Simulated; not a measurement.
The input, for the program:

```yaml
crystal:
  periodic: [false, false, false]
  atoms:
    - {symbol: Se, position_ang: [0.000000, 0.000000, 0.000000]}
    - {symbol: Be, position_ang: [0.000000, 0.000000, 1.948600]}
basis:
  gaussian: {orbitals: aug-cc-pVDZ}
magnetization: {spin_polarized: false}
hamiltonian: {xc: {name: PBE}}
correlation: {method: ccsd, electrons: all, diis_vectors: 1}
output: {forces: true}
```

```sh
$ dft run in.yaml --threads 1 --pin off --events-out ev --progress --plain --max-ram 2393MiB
```

The program prints:

```
619 factors; integrals over basis functions are off by at most 7.7e-4 eV
mean field evaluation 1: about -65734.9893 eV, gradient 2.6e1 eV
mean field evaluation 2: about -65734.9879 eV, gradient 2.6e1 eV
mean field evaluation 4: about -65738.0195 eV, gradient 1.2e1 eV
mean field evaluation 8: about -65738.4552 eV, gradient 2.1e-1 eV
mean field evaluation 16: about -65738.4554 eV, gradient 1.5e-6 eV
mean field evaluation 32: about -65736.3297 eV, gradient 8.0e0 eV
mean field evaluation 64: about -65705.5089 eV, gradient 4.3e1 eV
mean field -65738.45536610 eV, -2415.8436755788 hartree, gradient 1.5e-6 eV, S^2 0.000000; 3 other end points of the search recorded, 0 dependent functions left out
reference -65699.07612057 eV, -2414.3965149978 hartree; 19, 19 occupied and 40, 40 virtual orbitals, 619 factors
second order -5.59021797 eV of doubles, -0.45866753 eV of singles
cycle   1  -5.52047298 eV  change    5.0e-1 eV  update   1.4e-1
cycle   2  -5.78094872 eV  change   -2.6e-1 eV  update   7.3e-2
cycle   3  -5.82134555 eV  change   -4.0e-2 eV  update   1.4e-2
cycle   4  -5.84055067 eV  change   -1.9e-2 eV  update   6.7e-3
cycle   5  -5.84014227 eV  change    4.1e-4 eV  update   2.9e-3
cycle   6  -5.84171181 eV  change   -1.6e-3 eV  update   1.2e-3
cycle   7  -5.84120936 eV  change    5.0e-4 eV  update   8.5e-4
cycle   8  -5.84149034 eV  change   -2.8e-4 eV  update   4.9e-4
cycle   9  -5.84107266 eV  change    4.2e-4 eV  update   2.7e-4
cycle  10  -5.84132322 eV  change   -2.5e-4 eV  update   1.2e-4
cycle  11  -5.84127396 eV  change    4.9e-5 eV  update   6.8e-5
cycle  12  -5.84127841 eV  change   -4.4e-6 eV  update   4.3e-5
cycle  13  -5.84123195 eV  change    4.6e-5 eV  update   2.3e-5
cycle  14  -5.84125558 eV  change   -2.4e-5 eV  update   1.0e-5
cycle  15  -5.84124959 eV  change    6.0e-6 eV  update   4.6e-6
cycle  16  -5.84125027 eV  change   -6.9e-7 eV  update   2.5e-6
cycle  17  -5.84124760 eV  change    2.7e-6 eV  update   1.3e-6
the calculation of the forces begins
Total energy: -65704.91736817 eV, -2414.6111768876 hartree
Atom 0 at     0.000000     0.000000     0.000000 Å, force     0.000000     0.000000     1.190652 eV/Å
Atom 1 at     0.000000     0.000000     1.948600 Å, force     0.000000     0.000000    -1.190652 eV/Å
Dipole moment:    -0.000000    -0.000000     1.065111 e Å
```

Forces (eV/Å):
```
Se   0.000  0.000  1.191
Be   0.000  0.000 -1.191
```

Ran on 1 thread of AMD EPYC 9B14, shared host: 8 s wall, 0.22 GiB peak host memory.
